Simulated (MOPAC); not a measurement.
# C4H10O2 (1,1-dimethoxyethane) at AM1, part 2 of 2

MOPAC 23.2.5. Earlier steps stand in the parts before.

## 3. The doublet cation: the energy at AM1

The input, job.mop:

```
AM1 DISP UHF CHARGE=1 1SCF THREADS=1 AUX(PRECISION=6)
C4H10O2, AM1

C     -1.257557 1    -1.351073 1     1.313115 1
O     -0.393732 1    -1.450605 1     0.190846 1
C      0.372687 1    -0.287500 1    -0.054011 1
C      1.332669 1    -0.603338 1    -1.188071 1
O     -0.618891 1     0.656762 1    -0.451584 1
C     -0.228770 1     2.004544 1    -0.264975 1
H     -1.770054 1    -2.344597 1     1.350511 1
H     -0.665638 1    -1.177368 1     2.245810 1
H     -1.999356 1    -0.528954 1     1.168877 1
H      0.906987 1     0.058262 1     0.875533 1
H      2.035265 1    -1.408288 1    -0.869855 1
H      0.764220 1    -0.949763 1    -2.083515 1
H      1.906724 1     0.315831 1    -1.450510 1
H     -0.026226 1     2.213441 1     0.815136 1
H     -1.105215 1     2.601596 1    -0.621262 1
H      0.678400 1     2.241123 1    -0.874299 1
```

Run with:

```bash
$ mopac job.mop
```

job.out:

```text
MOPAC v23.2.5
AM1 CALCULATION RESULTS

 *  AM1        - The AM1 Hamiltonian to be used
 *  UHF        - UNRESTRICTED HARTREE-FOCK CALCULATION
 *
 *
 *
 *                 CHARGE ON SYSTEM = +1
 *
 *
 *
 *  1SCF       - DO 1 SCF AND THEN STOP
 *  THREADS=1  - MULTI-THREADING NOT USED
 *  AUX        - OUTPUT AUXILIARY INFORMATION
 *  DISP       - PRINT DISPERSION AND HYDROGEN BOND ENERGIES
AM1 DISP UHF CHARGE=1 1SCF THREADS=1 AUX(PRECISION=6)
 C4H10O2, AM1

   ATOM   CHEMICAL          X               Y               Z
  NUMBER   SYMBOL      (ANGSTROMS)     (ANGSTROMS)     (ANGSTROMS)

     1       C         -1.25755700  *  -1.35107300  *   1.31311500  *
     2       O         -0.39373200  *  -1.45060500  *   0.19084600  *
     3       C          0.37268700  *  -0.28750000  *  -0.05401100  *
     4       C          1.33266900  *  -0.60333800  *  -1.18807100  *
     5       O         -0.61889100  *   0.65676200  *  -0.45158400  *
     6       C         -0.22877000  *   2.00454400  *  -0.26497500  *
     7       H         -1.77005400  *  -2.34459700  *   1.35051100  *
     8       H         -0.66563800  *  -1.17736800  *   2.24581000  *
     9       H         -1.99935600  *  -0.52895400  *   1.16887700  *
    10       H          0.90698700  *   0.05826200  *   0.87553300  *
    11       H          2.03526500  *  -1.40828800  *  -0.86985500  *
    12       H          0.76422000  *  -0.94976300  *  -2.08351500  *
    13       H          1.90672400  *   0.31583100  *  -1.45051000  *
    14       H         -0.02622600  *   2.21344100  *   0.81513600  *
    15       H         -1.10521500  *   2.60159600  *  -0.62126200  *
    16       H          0.67840000  *   2.24112300  *  -0.87429900  *

          CARTESIAN COORDINATES

    NO.       ATOM           X           Y           Z

     1         C         -1.2576     -1.3511      1.3131
     2         O         -0.3937     -1.4506      0.1908
     3         C          0.3727     -0.2875     -0.0540
     4         C          1.3327     -0.6033     -1.1881
     5         O         -0.6189      0.6568     -0.4516
     6         C         -0.2288      2.0045     -0.2650
     7         H         -1.7701     -2.3446      1.3505
     8         H         -0.6656     -1.1774      2.2458
     9         H         -1.9994     -0.5290      1.1689
    10         H          0.9070      0.0583      0.8755
    11         H          2.0353     -1.4083     -0.8699
    12         H          0.7642     -0.9498     -2.0835
    13         H          1.9067      0.3158     -1.4505
    14         H         -0.0262      2.2134      0.8151
    15         H         -1.1052      2.6016     -0.6213
    16         H          0.6784      2.2411     -0.8743

           Empirical Formula: C4 H10 O2  =    16 atoms

      MOLECULAR POINT GROUP   :   C1

          UHF CALCULATION, NO. OF ALPHA ELECTRONS =   19
                           NO. OF BETA  ELECTRONS =   18

 -------------------------------------------------------------------------------
 AM1 DISP UHF CHARGE=1 1SCF THREADS=1 AUX(PRECISION=6)
 C4H10O2, AM1

     1SCF WAS SPECIFIED, SO BFGS WAS NOT USED
     SCF FIELD WAS ACHIEVED

                              AM1 CALCULATION

          FINAL HEAT OF FORMATION =        126.56099 KCAL/MOL =     529.53118 KJ/MOL

          TOTAL ENERGY            =     -29548.38529 KCAL/MOL = ELECTRONIC ENERGY + CORE-CORE REPULSION
          ENERGY OF ATOMS         =      29674.94628 KCAL/MOL
                              SUM =        126.56099 KCAL/MOL
          DISPERSION ENERGY       =          0.00000 KCAL/MOL
                              SUM =        126.56099 KCAL/MOL = FINAL HEAT OF FORMATION

          TOTAL ENERGY            =      -1281.33926 EV
          ELECTRONIC ENERGY       =      -4972.94942 EV
          CORE-CORE REPULSION     =       3691.61016 EV
          COSMO AREA              =        136.65 SQUARE ANGSTROMS
          COSMO VOLUME            =        125.73 CUBIC ANGSTROMS

          IONIZATION POTENTIAL    =         15.935623 EV
          ALPHA SOMO LUMO (EV)    =        -15.959 -4.816
          BETA  SOMO LUMO (EV)    =        -15.936 -9.054
          NO. OF ALPHA ELECTRONS  =         19
          NO. OF BETA  ELECTRONS  =         18
          MOLECULAR WEIGHT        =         90.1218         POINT GROUP:  C1

          MOLECULAR DIMENSIONS (Angstroms)

            Atom       Atom       Distance
            H    16    H     7     5.65451
            H    15    H    11     4.77327
            H    12    H     8     3.29804

          SCF CALCULATIONS        =          1

          WALL-CLOCK TIME         =      0.027 SECONDS
          COMPUTATION TIME        =      0.025 SECONDS

   ATOM   CHEMICAL          X               Y               Z
  NUMBER   SYMBOL      (ANGSTROMS)     (ANGSTROMS)     (ANGSTROMS)

     1       C         -1.25755700  *  -1.35107300  *   1.31311500  *
     2       O         -0.39373200  *  -1.45060500  *   0.19084600  *
     3       C          0.37268700  *  -0.28750000  *  -0.05401100  *
     4       C          1.33266900  *  -0.60333800  *  -1.18807100  *
     5       O         -0.61889100  *   0.65676200  *  -0.45158400  *
     6       C         -0.22877000  *   2.00454400  *  -0.26497500  *
     7       H         -1.77005400  *  -2.34459700  *   1.35051100  *
     8       H         -0.66563800  *  -1.17736800  *   2.24581000  *
     9       H         -1.99935600  *  -0.52895400  *   1.16887700  *
    10       H          0.90698700  *   0.05826200  *   0.87553300  *
    11       H          2.03526500  *  -1.40828800  *  -0.86985500  *
    12       H          0.76422000  *  -0.94976300  *  -2.08351500  *
    13       H          1.90672400  *   0.31583100  *  -1.45051000  *
    14       H         -0.02622600  *   2.21344100  *   0.81513600  *
    15       H         -1.10521500  *   2.60159600  *  -0.62126200  *
    16       H          0.67840000  *   2.24112300  *  -0.87429900  *

                             CARTESIAN COORDINATES

   1    C       -1.257557000    -1.351073000     1.313115000
   2    O       -0.393732000    -1.450605000     0.190846000
   3    C        0.372687000    -0.287500000    -0.054011000
   4    C        1.332669000    -0.603338000    -1.188071000
   5    O       -0.618891000     0.656762000    -0.451584000
   6    C       -0.228770000     2.004544000    -0.264975000
   7    H       -1.770054000    -2.344597000     1.350511000
   8    H       -0.665638000    -1.177368000     2.245810000
   9    H       -1.999356000    -0.528954000     1.168877000
  10    H        0.906987000     0.058262000     0.875533000
  11    H        2.035265000    -1.408288000    -0.869855000
  12    H        0.764220000    -0.949763000    -2.083515000
  13    H        1.906724000     0.315831000    -1.450510000
  14    H       -0.026226000     2.213441000     0.815136000
  15    H       -1.105215000     2.601596000    -0.621262000
  16    H        0.678400000     2.241123000    -0.874299000

           Empirical Formula: C4 H10 O2  =    16 atoms

      MOLECULAR POINT GROUP   :   C1

          ALPHA EIGENVALUES
 -48.09472 -43.60150 -37.26448 -34.42257 -31.65325 -29.44621 -25.13480 -24.31238
 -24.04662 -21.71122 -20.68091 -20.12121 -19.28181 -19.02929 -18.38184 -18.14313
 -17.64074 -16.90788 -15.95939  -4.81558  -2.93878  -2.36848  -2.19382  -2.13655
  -1.82517  -1.43908  -1.30327  -0.54196  -0.31008  -0.25539   0.01692   0.18163
   0.53851   1.07017

           BETA EIGENVALUES
 -46.54799 -43.15804 -37.04150 -33.80579 -31.62311 -28.99024 -24.61927 -24.03713
 -22.02008 -21.33162 -20.35631 -20.05724 -19.05530 -18.35055 -18.24580 -17.63704
 -16.89918 -15.93562  -9.05408  -4.36374  -2.79975  -2.30541  -2.08017  -2.00783
  -1.61764  -1.42402  -1.11039  -0.50945  -0.30466  -0.21618   0.02188   0.21744
   0.54511   1.07813

              NET ATOMIC CHARGES AND DIPOLE CONTRIBUTIONS

  ATOM NO.   TYPE          CHARGE      No. of ELECS.   s-Pop       p-Pop
    1          C          -0.104150        4.1042     1.25104     2.85311
    2          O          -0.214843        6.2148     1.88262     4.33222
    3          C           0.059706        3.9403     1.27500     2.66530
    4          C          -0.213526        4.2135     1.23769     2.97584
    5          O           0.117822        5.8822     1.87959     4.00259
    6          C          -0.167037        4.1670     1.27189     2.89515
    7          H           0.162615        0.8374     0.83738
    8          H           0.090234        0.9098     0.90977
    9          H           0.080979        0.9190     0.91902
   10          H           0.175016        0.8250     0.82498
   11          H           0.169141        0.8309     0.83086
   12          H           0.147414        0.8526     0.85259
   13          H           0.110531        0.8895     0.88947
   14          H           0.199682        0.8003     0.80032
   15          H           0.185346        0.8147     0.81465
   16          H           0.201070        0.7989     0.79893
 DIPOLE           X         Y         Z       TOTAL
 POINT-CHG.     1.460     4.703     0.274     4.932
 HYBRID         0.017     0.417     0.327     0.530
 SUM            1.477     5.119     0.601     5.362

          ATOMIC ORBITAL ELECTRON POPULATIONS

     Atom    s        px        py        pz
    1  C   1.25104   0.92142   1.07164   0.86005
    2  O   1.88262   1.54915   1.27765   1.50542
    3  C   1.27500   0.86776   0.80118   0.99635
    4  C   1.23769   0.96591   1.06444   0.94549
    5  O   1.87959   1.47179   1.25112   1.27967
    6  C   1.27189   1.09145   0.75203   1.05167
    7  H   0.83738
    8  H   0.90977
    9  H   0.91902
   10  H   0.82498
   11  H   0.83086
   12  H   0.85259
   13  H   0.88947
   14  H   0.80032
   15  H   0.81465
   16  H   0.79893

                    (SZ)    =    0.500000
                    (S**2)  =    0.756376

          ATOMIC ORBITAL SPIN POPULATIONS

    Atom   Total    s     px     py     pz
         Atomic
    1  C  0.0065  0.000  0.006  0.000  0.000
    2  O -0.0016  0.000 -0.003  0.002 -0.001
    3  C -0.0300 -0.006 -0.018 -0.010  0.004
    4  C  0.0845  0.005  0.034  0.007  0.038
    5  O  0.7756  0.013  0.107  0.026  0.629
    6  C -0.0244 -0.007 -0.007 -0.026  0.015
    7  H  0.0003  0.000
    8  H -0.0003 -0.000
    9  H -0.0008 -0.001
   10  H  0.0446  0.045
   11  H -0.0002 -0.000
   12  H -0.0022 -0.002
   13  H -0.0027 -0.003
   14  H  0.0759  0.076
   15  H  0.0009  0.001
   16  H  0.0738  0.074

 *                    *
 * JOB ENDED NORMALLY *
 *                    *

 TOTAL JOB TIME:             0.04 SECONDS

 == MOPAC DONE ==
```

It took 0.06 s on 1 thread of Arm Neoverse N1, shared host.

## 4. Summary of results

What follows sums up all 2 parts.

At AM1:

```
                                          quantity            value
                     run 2, AM1: heat of formation  -103.0 kcal/mol
            run 2, AM1: lowest harmonic wavenumber          42 cm⁻¹
           run 2, AM1: highest harmonic wavenumber        3164 cm⁻¹
                     run 2, AM1: zero-point energy     373.6 kJ/mol
                      doublet cation: total energy     -47.08835 Eh
        doublet cation: HOMO energy (over α and β)        -15.94 eV
        doublet cation: LUMO energy (over α and β)         -9.05 eV
                 doublet cation: heat of formation   126.6 kcal/mol
                              doublet cation: ⟨S²⟩            0.756
vertical ionisation energy (to the doublet cation)         9.953 eV
```

What this shows: The vertical ionisation energy comes to 9.95 eV (960 kJ/mol). All 42 modes (run 2, AM1) are real, so the shape is a minimum at this level.
